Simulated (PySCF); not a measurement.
Job for PySCF: R-HF/STO-3G on AlH, 2S+1 = 1, a spin state set in the input, which need not be the lowest, a point of a bond scan (R = 1.671 Å).

```python
from pyscf import gto, scf, dft, mp
from pyscf.data.elements import chemcore

mol = gto.M(
    atom='''
    H     0.00000000    0.00000000    0.00000000
    Al    0.00000000    0.00000000    1.67079100
    ''',
    basis='sto-3g',
    charge=0, spin=0, verbose=3, max_memory=1800)
mf = scf.RHF(mol)
mf.conv_tol = 1e-8
mf.max_cycle = 100
mf.kernel()
if not mf.converged:
    mf = mf.newton().run(mf.mo_coeff, mf.mo_occ)
```

Problem. Give the final energy of this run.

Solution. -239.4944 hartree.
